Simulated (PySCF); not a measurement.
# CH4O (methanol): PBE0/STO-3G

Aim: the energy change on altering one bond length of CH4O (methanol) at PBE0/STO-3G, from 2 runs. Input form: a Python script.

The results are computed with PySCF 2.14.0.

8 further runs of the same task are left out: 8 set aside as unsound or not needed.

## 1. The structure to begin with

CH4O has 6 atoms, charge 0, and is taken as a singlet. SMILES: `CO`. The shape is that of a PBE0-D4/def2-TZVP optimisation.

Bond lengths: C1–O2 1.409 Å, C1–H3 1.090 Å, C1–H4 1.097 Å, C1–H5 1.097 Å, O2–H6 0.959 Å. Angles: C1–O2–H6 108.5°, O2–C1–H3 107.0°, O2–C1–H4 112.4°, O2–C1–H5 112.4°, H3–C1–H4 108.1°, H3–C1–H5 108.1°, H4–C1–H5 108.6°.

## 2. The energy at PBE0/STO-3G

Input file job.py:

```python
from pyscf import gto, dft

mol = gto.M(
    atom=[
    ('C', (-0.088400, -0.207400, -0.275700)),
    ('O', (-0.165000, 0.316500, 1.030100)),
    ('H', (-0.864700, -0.968400, -0.360900)),
    ('H', (0.878800, -0.683600, -0.479200)),
    ('H', (-0.272700, 0.554400, -1.043400)),
    ('H', (0.512100, 0.988500, 1.129100)),
],
    charge=0,
    basis='sto-3g',
    verbose=4,
    spin=0,
    max_memory=1860,
)

calc0 = dft.RKS(mol)
calc0.xc = 'pbe0'
calc0.conv_tol = 1e-10
calc0.grids.level = 5
calc0.kernel()
if not calc0.converged:
    calc0 = calc0.newton().run(calc0.mo_coeff, calc0.mo_occ)

e_final = calc0.e_tot
print('E = %.10f Eh' % e_final)
```

Started as:

```bash
$ OMP_NUM_THREADS=1 python job.py
```

Output:

```text
PySCF version 2.14.0

[... 69 lines left out ...]
converged SCF energy = -114.057931215315
E = -114.0579312153 Eh
```

Wall time 1.9 s (1 thread of Arm Neoverse V2, shared host); peak memory 0.18 GiB.

## 3. The distorted shape at the same level

Input file job.py:

```python
from pyscf import gto, dft

mol = gto.Mole()
mol.atom = '''
C     -0.094675    -0.886949    -1.754815
O     -0.311805     0.598098     1.946607
H     -1.561670    -2.325030    -1.915819
H      1.733068    -1.786836    -2.139374
H     -0.442952     0.552645    -3.205558
H      0.967729     1.867994     2.133690
'''
mol.unit = 'bohr'
mol.basis = 'sto-3g'
mol.max_memory = 1860
mol.spin = 0
mol.verbose = 4
mol.build()

calc0 = dft.RKS(mol, xc='pbe0')
calc0.conv_tol = 1e-10
calc0.grids.level = 5
calc0.kernel()
if not calc0.converged:
    calc0 = calc0.newton().run(calc0.mo_coeff, calc0.mo_occ)

etot = calc0.e_tot
print(f'total energy: {etot:.8f} hartree')
```

Started as:

```bash
$ OMP_NUM_THREADS=1 python job.py
```

Output:

```text
PySCF version 2.14.0

[... 73 lines left out ...]
converged SCF energy = -113.920813875298
total energy: -113.92081388 hartree
```

Run time: 2 s. Hardware: 1 thread of Arm Neoverse V2, shared host; peak memory 0.18 GiB.

## 4. What came out

Level: PBE0/STO-3G.

| quantity | value |
| --- | --- |
| first shape: total energy | -114.05793 Eh |
| first shape: dipole moment | 1.39 D |
| first shape: HOMO energy | -4.14 eV |
| first shape: LUMO energy | 9.60 eV |
| first shape: HOMO–LUMO gap | 13.74 eV |
| distorted shape: total energy | -113.92081 Eh |
| distorted shape: dipole moment | 1.42 D |
| distorted shape: HOMO energy | -4.07 eV |
| distorted shape: LUMO energy | 1.02 eV |
| distorted shape: HOMO–LUMO gap | 5.09 eV |
| energy change with the C1–O2 bond stretched from 1.409 to 2.114 Å | 3.731 eV |

What this shows: With the C1–O2 bond stretched from 1.409 to 2.114 Å the energy rises by 3.73 eV (86 kcal/mol). The first shape isn't relaxed at this level, so the change isn't measured from a minimum. The minimal basis adds a large error of its own.
